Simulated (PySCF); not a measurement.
An unknown gives this computed stick spectrum. Computed with TDDFT B3LYP/def2-SVPD, vertical, gas phase, core orbitals frozen in the response in PySCF. Geometries: PBE0-D3(BJ)/def2-SVP, one conformer each.

```
state  E (eV)       f
   S1    6.95  0.0022
   S2    7.45   0.024
   S3    7.72  0.0037
   S4    7.95  0.0079
   S5    8.24   0.083
   S6    8.25   0.013
   S7    8.56  0.0095
   S8    8.60  0.0008
   S9    8.69   0.024
  S10    8.78  0.0032
```

Orbital energies (eV): HOMO-3 -10.15, HOMO-2 -9.84, HOMO-1 -8.89, HOMO -8.37, LUMO -0.04, LUMO+1 0.34, LUMO+2 0.76.

Task: Which structure fits? All have the formula C4H5N.
A. `[H]/N=C\CC#C`
B. `C#C/C=N/C`
C. `N#CC1CC1`

Result: C. Its S1, at 6.95 eV, is the highest among the candidates; the nearest of the others has S1 at 5.22 eV. S1 is HOMO→LUMO (83%), HOMO→LUMO+2 (9%). Löwdin shares by element: HOMO carbon 51% or more, nitrogen 32% (atoms not listed hold the other 17%); LUMO carbon 26% or more, nitrogen 16%, hydrogen 13% or more (atoms not listed hold the other 44%). At the same level the other candidates give, for their lowest levels:
- `[H]/N=C\CC#C`: 5.22 eV (f 0.003); 6.10 eV (f 0.004); 6.41 eV (f 0.021); 6.57 eV (f 0.004); 6.74 eV (f 0.003); T1 4.44 eV; HOMO -7.41, LUMO -0.76 eV
- `C#C/C=N/C`: 4.40 eV (f 0.001); 5.07 eV (f 0.000); 5.57 eV (f 0.274); 6.41 eV (f 0.000); 6.81 eV (f 0.018); T1 3.63 eV; HOMO -7.45, LUMO -1.61 eV
Triplets come from the Tamm–Dancoff approximation.

Cost: 3 timed runs behind this (TDDFT B3LYP/def2-SVPD; inputs of 10 atoms) needed 23 to 65 s of wall time each, on one thread of AMD EPYC 9R45 (where recorded). Some hosts were shared with other jobs.
